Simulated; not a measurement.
Relative stability

Two relaxed structures of C2H2S2, singlet (PBE0-D4/def2-TZVP; forces vanish, vibrations not checked).

A:

```
6
angstrom
C 1.7065 0.5676 -0.0173
C 0.7590 -0.1214 0.2655
S -0.5017 -1.1135 0.7523
S -1.9611 -0.7850 -0.6565
H 2.5414 1.1752 -0.2758
H -2.5441 0.2771 -0.0682
```

B:

```
atom    x (Å)    y (Å)    z (Å)
  C1   1.7638   0.5579   0.3371
  C2   0.7713  -0.2724   0.2469
  S3  -0.3747  -1.3583   0.1698
  S4  -2.0944  -0.6857  -0.4318
  H5   2.4283   0.7367  -0.5055
  H6   1.9571   1.1086   1.2551
```

Computed with an electronic-structure code (basis: def2-TZVPP); correlated methods freeze the cores. B3LYP uses VWN-RPA correlation.

(1) Which structure is lower at CCSD(T), and by how much? (An estimate is asked for; the value comes from the calculation.)

(2) Do the other methods give the same order? (A judgement: the text doesn't fix the answer.)

No T1 diagnostic of these runs exceeds 0.025. The restricted Hartree–Fock reference is unstable towards an unrestricted one at one or more of these structures.

Results:

(1) The calculation gives: A, by 0.265 eV (electronic energy, against the other). By their contacts, A is C₂H₂S₂ (C#CSS) and B is C₂H₂S₂ ([CH2][C][S][S]).

(2) The calculation gives: Not all: PBE-D4, r2SCAN-D4 give the other order.

```csv
method,E(B) − E(A) (eV)
PBE-D4,-0.093
r2SCAN-D4,-0.051
PBE0-D4,0.092
B3LYP-D4,0.106
wB97M-V,0.320
HF,0.625
MP2,0.339
CCSD,0.397
CCSD(T),0.265
```

Labels in which every atom is bracketed show which atoms are joined, not bond orders.

For scale, one of the runs: CCSD(T)/def2-TZVPP, 174 basis functions, launched by `dft run in.yaml --threads 2 --pin off --events-out ev --progress --plain --max-ram 4352MiB`. The run took 45 s on 2 CPU threads of an Arm Neoverse V1 (shared host), with 1.4 GiB of host memory at its peak.
